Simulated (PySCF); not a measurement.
CF$_{4}$, triplet, at the geometry of the source list (a higher spin typed on purpose: for a closed-shell molecule this is an excited state) (in this run its highest filled SCF level lies above zero, so its values depend strongly on the basis, on diffuse functions most of all); PBE0/cc-pVDZ, IEF-PCM(water) run with PySCF.

This input is right and runs as meant.

The PySCF input:
```python
from pyscf import gto, scf, dft, solvent

mol = gto.M(
    atom='''
F    -0.027800   -1.045500   -0.795900
C    -0.000400   -0.000000    0.000500
F    -0.166600    1.095200   -0.707500
F    -0.964300   -0.100000    0.886200
F     1.159200    0.050300    0.616800
''',
    basis='cc-pvdz',
    charge=0,
    spin=2,
    verbose=4,
)

mf = dft.UKS(mol)
mf.xc = 'pbe0'
mf = mf.PCM()
mf.with_solvent.method = 'IEF-PCM'
mf.with_solvent.eps = 78.3553
mf.kernel()
```

It converges to -436.56702 Eh.

Edit:
```diff
 mf.with_solvent.method = 'IEF-PCM'
-mf.with_solvent.eps = 78.3553
+mf.with_solvent.eps = 'water'
 mf.kernel()
```

Q: What happens when this is run?

A: Eps was given the solvent's name. The program stops before any SCF cycle: `TypeError: unsupported operand type(s) for -: 'str' and 'float'`.

Edit:
```diff
 mf.xc = 'pbe0'
-mf = mf.PCM()
-mf.with_solvent.method = 'IEF-PCM'
-mf.with_solvent.eps = 78.3553
+mf.PCM()
 mf.kernel()
```

Q: What does the program do after this edit?

A: mf.PCM() returns a new object, which wasn't kept. The run ends without an error, but with the wrong result: -436.56577 Eh against -436.56702 Eh for the correct input (0.78 kcal/mol).

Edit:
```diff
 mf = mf.PCM()
-mf.with_solvent.method = 'IEF-PCM'
+mf.with_solvent.method = 'IEFPCM-SMD'
 mf.with_solvent.eps = 78.3553
```

Q: Predict the outcome of the edited job.

A: The model's name is misspelt. The program stops before any SCF cycle: `RuntimeError: Unknown implicit solvent model: IEFPCM-SMD`.
